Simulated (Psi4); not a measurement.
# [NH3]+ (SMILES [NH3+]): ROCISDT/6-31G(d) (Cartesian functions, calc s squared yes)

What is the energy difference between two shapes of [NH3]+ at ROCISDT/6-31G* (Cartesian functions, calc s squared yes)? 

The results are computed with Psi4 1.11.

4 further runs of the same task are left out: 4 that didn't finish.

### Step 1. The molecule

The species is [NH3]+ (4 atoms), meant as a doublet with charge +1. As SMILES, `[NH3+]`. The shape is that of a GFN2-xTB optimisation.

Bond lengths: N1–H2 1.028 Å, N1–H3 1.028 Å, N1–H4 1.028 Å. Angles: H2–N1–H3 120.0°, H2–N1–H4 120.0°, H3–N1–H4 120.0°.

### Step 2. The energy at ROCISDT/6-31G(d) (Cartesian functions, calc s squared yes)

job.in

```
memory 1.6 GB

molecule {
  1 2
  N
  H 1 R2
  H 1 R3 2 A3
  H 1 R4 3 A4 2 D4

  R2 = 1.027738
  R3 = 1.027718
  A3 = 120.02048
  R4 = 1.027679
  A4 = 120.00147
  D4 = -179.77124
  units angstrom
}

set basis 6-31G*
set reference rohf
set scf_type pk
set freeze_core true
set num_roots 2
set calc_s_squared true

e = energy('cisdt')
print_variables()
```

Run with:

```
$ psi4 -n 1 job.in job.out
```

job.out:

```text
Psi4 1.11 release

   => Loading Basis Set <=

    Name: 6-31G*
    Role: ORBITAL
    Keyword: BASIS

         ---------------------------------------------------------
                                   SCF
                             ROHF Reference
                        1 Threads,   1525 MiB Core
         ---------------------------------------------------------

  ==> Geometry <==

    Molecular point group: c1
    Full point group: C1

    Geometry (in Angstrom), charge = 1, multiplicity = 2:

       Center              X                  Y                   Z               Mass
    ------------   -----------------  -----------------  -----------------  -----------------
         N           -0.000210327707     0.000020314180    -0.000004056650    14.003074004430
         H           -0.000210327707     0.000020314180     1.027733943350     1.007825032230
         H           -0.000210327707     0.889866477729    -0.514181159156     1.007825032230
         H            0.003343022253    -0.890169044245    -0.513496419681     1.007825032230

  Running in c1 symmetry.

  Rotational constants: A =     10.56075  B =     10.55503  C =      5.27896 [cm^-1]
  Rotational constants: A = 316603.46591  B = 316431.76706  C = 158259.14225 [MHz]
  Nuclear repulsion =   11.704921003285136

  Charge       = 1
  Multiplicity = 2
  Electrons    = 9
  Nalpha       = 5
  Nbeta        = 4

  ==> Algorithm <==

  SCF Algorithm Type is PK.
  DIIS enabled.
  MOM disabled.
  Fractional occupation disabled.
  Guess Type is SAD.
  Energy threshold   = 1.00e-08
  Density threshold  = 1.00e-08
  Integral threshold = 1.00e-12

  ==> Primary Basis <==

  Basis Set: 6-31G*
    Blend: 6-31G*
    Number of shells: 12
    Number of basis functions: 21
    Number of Cartesian functions: 21
    Spherical Harmonics?: false
    Max angular momentum: 2

  ==> Integral Setup <==

  Using in-core PK algorithm.
   Calculation information:
      Number of atoms:                   4
      Number of AO shells:              12
      Number of primitives:             27
      Number of atomic orbitals:        21
      Number of basis functions:        21

      Integral cutoff                 1.00e-12
      Number of threads:                 1

  Performing in-core PK
  Using 53592 doubles for integral storage.
  We computed 3081 shell quartets total.
  Whereas there are 3081 unique shell quartets.

  ==> DiskJK: Disk-Based J/K Matrices <==

    J tasked:                  Yes
    K tasked:                  Yes
    wK tasked:                  No
    Memory [MiB]:             1144
    Schwarz Cutoff:          1E-12

  Minimum eigenvalue in the overlap matrix is 2.5733260167E-02.
  Reciprocal condition number of the overlap matrix is 5.0436199215E-03.
    Using symmetric orthogonalization.

  ==> Pre-Iterations <==

  SCF Guess: Superposition of Atomic Densities via on-the-fly atomic UHF (no occupation information).

   -------------------------
    Irrep   Nso     Nmo
   -------------------------
     A         21      21
   -------------------------
    Total      21      21
   -------------------------

  ==> Iterations <==

                        Total Energy        Delta E     RMS |[F,P]|

   @ROHF iter SAD:   -55.64056860799396   -5.56406e+01   0.00000e+00
   @ROHF iter   1:   -55.84056711362848   -1.99999e-01   6.88763e-03 DIIS
   @ROHF iter   2:   -55.86558925977749   -2.50221e-02   2.11354e-03 DIIS
   @ROHF iter   3:   -55.86733167163740   -1.74241e-03   7.54592e-04 DIIS
   @ROHF iter   4:   -55.86754163999666   -2.09968e-04   7.94167e-05 DIIS
   @ROHF iter   5:   -55.86754498775997   -3.34776e-06   7.11029e-06 DIIS
   @ROHF iter   6:   -55.86754503087329   -4.31133e-08   8.40511e-07 DIIS
   @ROHF iter   7:   -55.86754503121040   -3.37110e-10   6.47481e-08 DIIS
   @ROHF iter   8:   -55.86754503121298   -2.58638e-12   8.34734e-09 DIIS
  Energy and wave function converged.

  ==> Post-Iterations <==

    Orbital Energies [Eh]
    ---------------------

    Doubly Occupied:

       1A    -15.999243     2A     -1.517967     3A     -1.046234
       4A     -1.046158

    Singly Occupied:

       5A     -0.555402

    Virtual:

       6A     -0.075915     7A      0.018774     8A      0.018791
       9A      0.580687    10A      0.584125    11A      0.584352
      12A      0.661924    13A      0.837198    14A      0.837234
      15A      0.938150    16A      1.563969    17A      1.564004
      18A      2.040377    19A      2.241324    20A      2.241683
      21A      3.666547

    Final Occupation by Irrep:
              A
    DOCC [     4 ]
    SOCC [     1 ]
    NA   [     5 ]
    NB   [     4 ]

  @ROHF Final Energy:   -55.86754503121298

   => Energetics <=

    Nuclear Repulsion Energy =             11.7049210032851363
    One-Electron Energy =                 -95.0168340614161906
    Two-Electron Energy =                  27.4443680269180739
    Total Energy =                        -55.8675450312129840

Computation Completed

Properties will be evaluated at   0.000000,   0.000000,   0.000000 [a0]

Properties computed using the SCF density matrix

 Multipole Moments:

 ------------------------------------------------------------------------------------
     Multipole            Electronic (a.u.)      Nuclear  (a.u.)        Total (a.u.)
 ------------------------------------------------------------------------------------

 L = 1.  Multiply by 2.5417464519 to convert [e a0] to [Debye]
 Dipole X            :         -0.0007687            0.0027402            0.0019716
 Dipole Y            :          0.0001299           -0.0002647           -0.0001348
 Dipole Z            :         -0.0000063            0.0000529            0.0000466
 Magnitude           :                                                    0.0019767

 ------------------------------------------------------------------------------------

	total time  =          0 seconds =       0.00 minutes
 MINTS: Wrapper to libmints.

   Calculation information:
      Number of threads:                 1
      Number of atoms:                   4
      Number of AO shells:              12
      Number of SO shells:              12
      Number of primitives:             27
      Number of atomic orbitals:        21
      Number of basis functions:        21

      Number of irreps:                  1
      Integral cutoff                 1.00e-12
      Number of functions per irrep: [  21 ]

 OEINTS: Overlap, kinetic, potential, dipole, and quadrupole integrals
         stored in file 35.

      Computing two-electron integrals...done
      Computed 15179 non-zero two-electron integrals.
        Stored in file 33.

         ---------------------------------------------------------
                          Configuration Interaction
                            (a 'D E T C I' module)

         ---------------------------------------------------------

Warning: iopen=0,opentype!=closed. Making iopen=1

   ==> Parameters <==

    EX LEVEL       =        3      H0 BLOCKSIZE  =     1000
    VAL EX LEVEL   =        0      H0 GUESS SIZE =     1000
    H0COUPLINGSIZE =        0      H0 COUPLING   =       NO
    MAXITER        =       24      NUM PRINT     =       20
    NUM ROOTS      =        2      ICORE         =        1
    PRINT LVL      =        1      FCI           =       NO
    R CONV         = 1.00e-04      MIXED         =      YES
    E CONV         = 1.00e-06      MIXED4        =      YES
    R4S            =       NO      REPL OTF      =       NO
    DIAG METHOD    =      SEM      FOLLOW ROOT   =        0
    PRECONDITIONER = DAVIDSON      UPDATE        = DAVIDSON
    S              =   0.5000      Ms0           =       NO
    GUESS VECTOR   =  H0BLOCK      OPENTYPE      = HIGHSPIN
    COLLAPSE SIZE  =        1      HD AVG        = EVANGELISTI
    MAX NUM VECS   =       50      REF SYM       =     AUTO
    IOPEN        =      YES

    EX ALLOW       =  1  1  1
    STATE AVERAGE  =  0(1.00)

   ==> CI Orbital and Space information <==

    RAS1 LVL      =        3      A RAS3 MAX    =        3
    RAS1 MIN      =        4      B RAS3 MAX    =        3
    A RAS1 LVL    =        3      RAS4 LVL      =       20
    A RAS1 MIN    =        1      A RAS4 MAX    =        0
    A RAS1 MAX    =        4      B RAS4 MAX    =        0
    B RAS1 LVL    =        3      RAS4 MAX      =        0
    B RAS1 MIN    =        0      A RAS34 MAX   =        3
    B RAS1 MAX    =        3      B RAS34 MAX   =        3
    RAS3 LVL      =        4      RAS34 MAX     =        3
    RAS3 MAX      =        3
   ------------------------------------
               Space    Total     A
   ------------------------------------
                 Nso       21    21
                 Nmo       21    21
               Ndocc        4     4
               Nsocc        1     1
   ------------------------------------
              CI Spaces
   ------------------------------------
        Dropped DOCC        1     1
                RAS1        4     4
                RAS2        0     0
                RAS3       16    16
                RAS4        0     0
      Active (total)       20    20
        Dropped UOCC        0     0
   ------------------------------------

   ==> Setting up CI strings <==

    There are 3025 alpha and 1140 beta strings
    The CI space requires 119220 (1.19E+05) determinants and 10 blocks

   ==> Transforming CI integrals <==

	Presorting SO-basis two-electron integrals.
	Sorting File: SO Ints (nn|nn) nbuckets = 1
	Constructing frozen core operators
	Starting first half-transformation.
	Sorting half-transformed integrals.
	First half integral transformation complete.
	Starting second half-transformation.
	Two-electron integral transformation complete.

   ==> Starting CI iterations <==

    H0 Block Eigenvalue = -55.91167340

    Simultaneous Expansion Method (Block Davidson Method)
    Using 2 initial trial vectors

    Computed <S^2> vector 0 =    0.749999999999959

    Computed <S^2> vector 1 =    0.750000000000000

     Iter   Root       Total Energy       Delta E      C RMS

   @CI  0:     0    -55.911673396279   -1.9799E+01   6.4476E-01
   @CI  0:     1    -55.635525822881   -1.9522E+01   6.5507E-01

   @CI  1:     0    -56.018332794964   -1.0666E-01   1.1568E-01
   @CI  1:     1    -55.749515651702   -1.1399E-01   1.2552E-01

   @CI  2:     0    -56.021500463270   -3.1677E-03   2.6067E-02
   @CI  2:     1    -55.753367668184   -3.8520E-03   3.1098E-02

   @CI  3:     0    -56.021676853058   -1.7639E-04   6.4131E-03
   @CI  3:     1    -55.753632089336   -2.6442E-04   8.0261E-03

   @CI  4:     0    -56.021688654557   -1.1801E-05   1.6664E-03
   @CI  4:     1    -55.753650799473   -1.8710E-05   2.0976E-03

   @CI  5:     0    -56.021689506597   -8.5204E-07   4.1615E-04
   @CI  5:     1    -55.753652138299   -1.3388E-06   7.0577E-04

   @CI  6:     0    -56.021689557097   -5.0500E-08   1.0899E-04
   @CI  6:     1    -55.753652294948   -1.5665E-07   2.7782E-04

   @CI  7:     0    -56.021689560845   -3.7479E-09   3.2738E-05 c
   @CI  7:     1    -55.753652323081   -2.8133E-08   1.0040E-04

   @CI  8:     0    -56.021689560845   1.0658E-14   3.2738E-05 c
   @CI  8:     1    -55.753652326382   -3.3012E-09   3.1327E-05 c

    Computed <S^2> vector 0 =    0.749999999999964

    Computed <S^2> vector 1 =    0.750000000000000

   ==> Energetics <==

    SCF energy =          -55.867545031212984
    Total CI energy =     -56.021689560844635

   ==> CISDT root 0 information <==

    CISDT Root 0 energy =   -56.021689560844635

   The 20 most important determinants:

    *   1    0.973713  (    0,    0)  2AX 3AX 4AX 5AA
    *   2   -0.037354  (    1,    3)  2AA 3AX 4AX 5AB 6AA
    *   3   -0.036660  (   25,    3)  2AA 3AX 4AX 5AB 12AA
    *   4    0.032636  (    6,   10)  2AX 3AX 5AA 7AX
    *   5    0.032623  (   11,   17)  2AX 4AX 5AA 8AX
    *   6    0.029746  (   30,   46)  2AX 3AX 5AA 13AX
    *   7    0.029742  (   35,   53)  2AX 4AX 5AA 14AX
    *   8   -0.026461  (   30,   10)  2AX 3AX 5AA 7AB 13AA
    *   9   -0.026454  (   35,   17)  2AX 4AX 5AA 8AB 14AA
    *  10   -0.025938  (    6,   46)  2AX 3AX 5AA 7AA 13AB
    *  11   -0.025931  (   11,   53)  2AX 4AX 5AA 8AA 14AB
    *  12   -0.023803  (   46,    3)  2AA 3AX 4AB 5AX 17AA
    *  13   -0.023803  (   43,    3)  2AA 3AB 4AX 5AX 16AA
    *  14    0.023407  (   49,    3)  2AA 3AX 4AX 5AB 18AA
    *  15    0.022791  (    5,    1)  2AX 3AX 4AA 5AB 7AA
    *  16    0.022782  (    9,    2)  2AX 3AA 4AX 5AB 8AA
    *  17    0.022280  (   13,   17)  2AX 3AA 4AX 8AB 9AA
    *  18    0.022279  (   13,   10)  2AX 3AX 4AA 7AB 9AA
    *  19   -0.021772  (   13,   46)  2AX 3AX 4AA 9AA 13AB
    *  20   -0.021772  (   13,   53)  2AX 3AA 4AX 9AA 14AB

   ==> CISDT root 1 information <==

    CISDT Root 1 energy =   -55.753652326382138

   The 20 most important determinants:

    *   1    0.967736  (    0,    1)  2AX 3AX 4AA 5AX
    *   2   -0.049691  (   13,   22)  2AX 3AX 4AA 9AX
    *   3   -0.049624  (    0,   22)  2AX 3AX 4AA 5AA 9AB
    *   4    0.048983  (    5,    0)  2AX 3AX 4AX 7AA
    *   5   -0.042131  (   13,    1)  2AX 3AX 4AA 5AB 9AA
    *   6   -0.034750  (   45,    3)  2AA 3AX 4AX 5AB 17AA
    *   7    0.031251  (   11,   19)  2AX 4AA 5AX 8AX
    *   8    0.028302  (   35,   55)  2AX 4AA 5AX 14AX
    *   9    0.027667  (   18,    1)  2AX 3AX 5AX 10AA
    *  10    0.027032  (    0,    2)  2AX 3AA 4AX 5AX
    *  11   -0.025796  (   26,    2)  2AX 3AA 4AB 5AX 12AA
    *  12   -0.025787  (   27,    1)  2AX 3AB 4AA 5AX 12AA
    *  13   -0.024795  (   11,   55)  2AX 4AA 5AX 8AA 14AB
    *  14   -0.024749  (   35,   19)  2AX 4AA 5AX 8AB 14AA
    *  15   -0.024491  (   19,    3)  2AA 3AB 4AX 5AX 10AA
    *  16   -0.024466  (   22,    3)  2AA 3AX 4AB 5AX 11AA
    *  17    0.024196  (   26,    3)  2AA 3AX 4AB 5AX 12AA
    *  18   -0.022347  (    6,   22)  2AX 3AX 5AA 7AA 9AB
    *  19   -0.022244  (   25,   40)  2AX 3AX 4AA 12AX
    *  20    0.022214  (    4,   22)  2AB 3AX 4AA 5AA 6AA 9AB

		 "A good bug is a dead bug"

			 - Starship Troopers

		 "I didn't write FORTRAN.  That's the problem."

  Variable Map:
  ----------------------------------------------------------------------------
  "CI CORRELATION ENERGY"        =>      -0.154144529632
  "CI ROOT 0 CORRELATION ENERGY" =>      -0.154144529632
  "CI ROOT 0 TOTAL ENERGY"       =>     -56.021689560845
  "CI ROOT 1 CORRELATION ENERGY" =>       0.113892704831
  "CI ROOT 1 TOTAL ENERGY"       =>     -55.753652326382
  "CI TOTAL ENERGY"              =>     -56.021689560845
  "CISDT CORRELATION ENERGY"     =>      -0.154144529632
  "CISDT TOTAL ENERGY"           =>     -56.021689560845
  "CURRENT CORRELATION ENERGY"   =>      -0.154144529632
  "CURRENT ENERGY"               =>     -56.021689560845
  "CURRENT REFERENCE ENERGY"     =>     -55.867545031213
  "DD SOLVATION ENERGY"          =>       0.000000000000
  "DETCI AVG DVEC NORM"          =>       0.000032737670
  "HF KINETIC ENERGY"            =>      55.651408790718
  "HF POTENTIAL ENERGY"          =>    -111.518953821931
  "HF TOTAL ENERGY"              =>     -55.867545031213
  "HF VIRIAL RATIO"              =>       2.003883751466
  "MCSCF TOTAL ENERGY"           =>     -56.021689560845
  "NUCLEAR REPULSION ENERGY"     =>      11.704921003285
  "ONE-ELECTRON ENERGY"          =>     -95.016834061416
  "PCM POLARIZATION ENERGY"      =>       0.000000000000
  "PE ENERGY"                    =>       0.000000000000
  "SCF ITERATION ENERGY"         =>     -55.867545031213
  "SCF ITERATIONS"               =>       8.000000000000
  "SCF TOTAL ENERGY"             =>     -55.867545031213
  "TWO-ELECTRON ENERGY"          =>      27.444368026918

  Array Variable Map:
  ----------------------------------------------------------------------------
  "CURRENT DIPOLE"               =>       0.001971572658 ... 0.000046589565 1 by 3
  "SCF DIPOLE"                   =>       0.001971572658 ... 0.000046589565 1 by 3
  "SCF TOTAL ENERGIES"           =>     -55.640568607994 ... -55.867545031213 1 by 9

    Psi4 run time: 0:00:05.36
```

It took 6.3 s on 1 thread of INTEL XEON PLATINUM 8581C at 2.10GHz (Emerald Rapids), shared host; peak memory 0.19 GiB.

(Continued in part 2 of 2.)
